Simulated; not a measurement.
# Worked example: correlation energy of HAlP, doublet

Geometry: a point of a stretch scan, not a stationary point.

```xyz
3

Al    0.0000    0.0000    0.0711
P     0.0000    0.0000   -2.0731
H     0.0000    0.0000    2.0021
```

Basis 6-31G. Only valence electrons are correlated (noble-gas cores frozen), which leaves 9 electrons in 18 orbitals. Prefix R: restricted or restricted open-shell reference.

Full CI is exact within this basis and frozen core; it isn't the basis-set limit.

Runs differ by some tens of microhartree through their thresholds and, for an open shell, their frozen cores, so steps under 0.03 kcal/mol mean nothing.

```csv
level,total energy (hartree)
RHF,-583.086015
RMP2,-583.167372
RCCSD,-583.189949
RCCSD(T),-583.194258
RCCSDT,-583.195634
RCCSDT(Q),-583.195752
RCCSDTQ,-583.195842
full CI,-583.195830
```

Task: What is the correlation energy at full CI, and what share of it do RMP2 and RCCSD(T) recover?

Result: E(corr) = -583.195830 − (-583.086015) = -0.109815 hartree = -2.988 eV. RMP2: -0.081357 / -0.109815 = 74.09 %. RCCSD(T): -0.108243 / -0.109815 = 98.57 %.

Task: By how many kcal/mol does RCCSD(T) miss full CI (1 hartree = 627.509 kcal/mol), and which steps make up the rest?

Result: -583.194258 − (-583.195830) = 0.001572 hartree = 0.99 kcal/mol. Steps: RCCSDT − RCCSD(T) = -0.86, RCCSDT(Q) − RCCSDT = -0.07, RCCSDTQ − RCCSDT(Q) = -0.06, full CI − RCCSDTQ = 0.01 kcal/mol. Differences between like states or geometries often cancel part of this.

Run times: 23 timed runs behind this (inputs of 3 atoms) took 0.51 to 96 s of wall time each (median 1.4 s), on one thread of Arm Neoverse V2. Among them: CCSD(T)/6-31G (2 runs), 1.2 to 2.1 s each; CCSDT(Q)/6-31G (2 runs), 3.7 to 4.5 s each; CCSDTQ/6-31G, 32 s. Launch command: `dft run in.yaml --threads 1 --pin off --events-out ev --progress --plain --max-ram 2393MiB`. Each time covers all that its run computed. The hosts were shared with other jobs. The program was a development build.
